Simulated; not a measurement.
1T (CdI2-type) TaSe2 (undistorted form, which takes a superstructure on cooling): formation enthalpy by level of theory

No measured value is used here.

### Question
Put these levels in order of the formation enthalpy that they give for 1T (CdI2-type) TaSe2 (undistorted form, which takes a superstructure on cooling), smallest first: HSE06, PBE-D4, rVV10, revPBE.

### Answer
HSE06 (-0.899 eV/atom), PBE-D4 (-0.809 eV/atom), revPBE (-0.764 eV/atom), rVV10 (-0.719 eV/atom)

Density-functional levels without +SOC have no spin–orbit coupling, which shifts binding energies of heavy elements. HSE06, revPBE: the cell comes from a level without a dispersion term, which matters for the spacing of layers, chains or molecules. HSE06, rVV10, PBE-D4, revPBE: the relaxation could not lower the start's symmetry, so the cell can be a saddle point above a distorted one. HSE06, revPBE: an element that serves as reference (selenium) has a cell well above its measured volume. Each level is taken at its own relaxed cell. Cutoffs and k meshes differ between the levels. The program's density-functional and Hartree–Fock values are scalar-relativistic unless marked +SOC, with PAW data made under PBE.
